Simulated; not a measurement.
The input, for the program:

```yaml
crystal:
  periodic: [false, false, false]
  atoms:
    - {symbol: Li, position_ang: [0.000000, 0.000000, 0.000000]}
    - {symbol: Li, position_ang: [0.000000, 0.000000, 5.160000]}
basis:
  gaussian: {orbitals: aug-cc-pVDZ}
total_charge: -1
magnetization: {spin_polarized: true, initial_magnetization: 3}
hamiltonian: {xc: {name: r2SCAN}}
correlation: {method: ccsdt_q, electrons: outside_noble_gas, diis_vectors: 12}
scf: {lower_state_search: full}
charge: 1
output: {forces: true}
```

```sh
$ dft run in.yaml --threads 1 --pin off --events-out ev --progress --plain --max-ram 2393MiB
```

Question: One thing in this input was set wrong on purpose, beside settings that are merely unusual. What is the gravest fault, and what does the program do?

Answer: Unknown input key. How the run ends: refused.
```
Error: YAML parse error: error: line 13 column 1: unknown field `charge`, expected one of crystal, accuracy, basis, kpoints, hamiltonian, magnetization, projection, total_charge, correlation, batch, efield, external_charges, scf, relax, neb, saddle, md, ramp, phonons, dielectric, real_time, elastic, magnetic_configurations, gw, evaluate, workflow, output, checkpoint, execution
  --> <input>:13:1
   |
11 | correlation: {method: ccsdt_q, electrons: outside_noble_gas, diis…
12 | scf: {lower_state_search: full}
13 | charge: 1
   | ^ unknown field `charge`, expected one of crystal, accuracy, basis, kpoints, hamiltonian, magnetization, projection, total_charge, correlation, batch, efield, external_charges, scf, relax, neb, saddle, md, ramp, phonons, dielectric, real_time, elastic, magnetic_configurations, gw, evaluate, workflow, output, checkpoint, execution
14 | output: {forces: true}
   |
```

Run time: the CCSDT(Q)/aug-cc-pVDZ run behind this (2 atoms in its input) lasted 0.03 s of wall time on one thread of Arm Neoverse V1. The host was shared with other jobs. The program was a development build.
